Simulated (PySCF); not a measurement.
Compound: N-methylacrylamide, C₄H₇NO.
SMILES with atom numbers: `[CH2:1]=[CH:2][C:3](=[O:4])[NH:5][CH3:6]` (hydrogens: H7, H8 on C1; H9 on C2; H10 on N5; H11, H12, H13 on C6)

The same species was optimised twice, with GFN2-xTB and with PBE0-D3(BJ)/def2-SVP (PySCF), and the same property calculations (PySCF, gas phase) were run on both structures.

| coordinate | GFN2-xTB | PBE0-D3(BJ)/def2-SVP | change |
| --- | --- | --- | --- |
| C1=C2 (Å) | 1.324 | 1.333 | +0.009 |
| C2–C3 (Å) | 1.486 | 1.493 | +0.007 |
| C3=O4 (Å) | 1.215 | 1.218 | +0.003 |
| C3–N5 (Å) | 1.357 | 1.360 | +0.003 |
| N5–C6 (Å) | 1.441 | 1.438 | -0.003 |
| C3–N5–C6 (°) | 122.6 | 120.9 | -1.7 |
| C2–C3–N5 (°) | 113.8 | 114.8 | +1.0 |
| C1–C2–C3 (°) | 120.8 | 120.2 | -0.6 |
| O4–C3–N5 (°) | 122.7 | 122.1 | -0.6 |
| C2–C3–O4 (°) | 123.5 | 123.1 | -0.4 |
| C1–C2–C3–O4 (°) | 0 | 0 | 0 |
| C2–C3–N5–C6 (°) | 180 | 180 | 0 |

Rotational constants: A = 10105, B = 2246, C = 1859 MHz (GFN2-xTB) against A = 10138, B = 2241, C = 1857 MHz (PBE0-D3(BJ)/def2-SVP). Atoms that the bonding makes alike are paired by their places after alignment.

On the GFN2-xTB structure: lowest singlet, TDDFT (eV) 4.95 [CAM-B3LYP/def2-SVPD]; lowest triplet, Tamm–Dancoff (eV) 4.01 [CAM-B3LYP/def2-SVPD]; isotropic polarisability (au) 62.1 [CAM-B3LYP/def2-SVPD]; HOMO (eV) -8.83 [CAM-B3LYP/def2-SVPD]; LUMO (eV) 0.09 [CAM-B3LYP/def2-SVPD]; dipole (D) 3.68 [CAM-B3LYP/def2-SVPD]; HOMO (eV) -7.34 [PBE0/pcSseg-1]; LUMO (eV) -0.91 [PBE0/pcSseg-1]; dipole (D) 3.60 [PBE0/pcSseg-1]; GIAO shielding of C1 (ppm) 49.8 [PBE0/pcSseg-1]; GIAO shielding of C2 (ppm) 49.9 [PBE0/pcSseg-1]; GIAO shielding of C3 (ppm) 21.8 [PBE0/pcSseg-1]; GIAO shielding of O4 (ppm) -27.7 [PBE0/pcSseg-1]; GIAO shielding of N5 (ppm) 144.0 [PBE0/pcSseg-1]; GIAO shielding of C6 (ppm) 160.5 [PBE0/pcSseg-1].

Task: What do these properties become on the PBE0-D3(BJ)/def2-SVP structure?

Result: 
| property | level | on GFN2-xTB | on PBE0-D3(BJ)/def2-SVP | change |
| --- | --- | --- | --- | --- |
| lowest singlet, TDDFT (eV) | CAM-B3LYP/def2-SVPD | 4.95 | 4.90 | -0.05 |
| lowest triplet, Tamm–Dancoff (eV) | CAM-B3LYP/def2-SVPD | 4.01 | 3.93 | -0.08 |
| isotropic polarisability (au) | CAM-B3LYP/def2-SVPD | 62.1 | 62.7 | +0.6 |
| HOMO (eV) | CAM-B3LYP/def2-SVPD | -8.83 | -8.86 | -0.03 |
| LUMO (eV) | CAM-B3LYP/def2-SVPD | 0.09 | 0.07 | -0.02 |
| dipole (D) | CAM-B3LYP/def2-SVPD | 3.68 | 3.71 | +0.03 |
| energy, GFN2-xTB geometry as zero (kcal/mol) | CAM-B3LYP/def2-SVPD | 0.0 | -0.3 | -0.3 |
| HOMO (eV) | PBE0/pcSseg-1 | -7.34 | -7.34 | 0.00 |
| LUMO (eV) | PBE0/pcSseg-1 | -0.91 | -0.94 | -0.03 |
| dipole (D) | PBE0/pcSseg-1 | 3.60 | 3.63 | +0.03 |
| energy, GFN2-xTB geometry as zero (kcal/mol) | PBE0/pcSseg-1 | 0.0 | 0.3 | +0.3 |
| GIAO shielding of C1 (ppm) | PBE0/pcSseg-1 | 49.8 | 46.8 | -3.0 |
| GIAO shielding of C2 (ppm) | PBE0/pcSseg-1 | 49.9 | 48.4 | -1.5 |
| GIAO shielding of C3 (ppm) | PBE0/pcSseg-1 | 21.8 | 19.3 | -2.5 |
| GIAO shielding of O4 (ppm) | PBE0/pcSseg-1 | -27.7 | -52.1 | -24.4 |
| GIAO shielding of N5 (ppm) | PBE0/pcSseg-1 | 144.0 | 146.2 | +2.2 |
| GIAO shielding of C6 (ppm) | PBE0/pcSseg-1 | 160.5 | 156.7 | -3.8 |

The heavy atoms differ by 0.022 Å rms after alignment. Among the bonds compared C1=C2 changes most (+0.009 Å). Changes are differences of the printed values. Neither structure is proved a minimum here.

Shape of the structure used: `[CH2:1]=[CH:2][C:3](=[O:4])[NH:5][CH3:6]`: C1–C2–C3–O4 0°, C2–C3–N5–C6 180°.

Wall-clock times with 13 atoms in the input: PBE0/pcSseg-1 NMR shielding (2 runs), 9.7 to 10 s each; PBE0-D3(BJ)/def2-SVP geometry optimisation, 41 s; TDDFT CAM-B3LYP/def2-SVPD (2 runs), 19 s to 2.3 min each. They ran on one thread of Arm Neoverse V1 (where recorded). The times give a sense of scale, and aren't a controlled comparison. Some hosts were shared with other jobs.
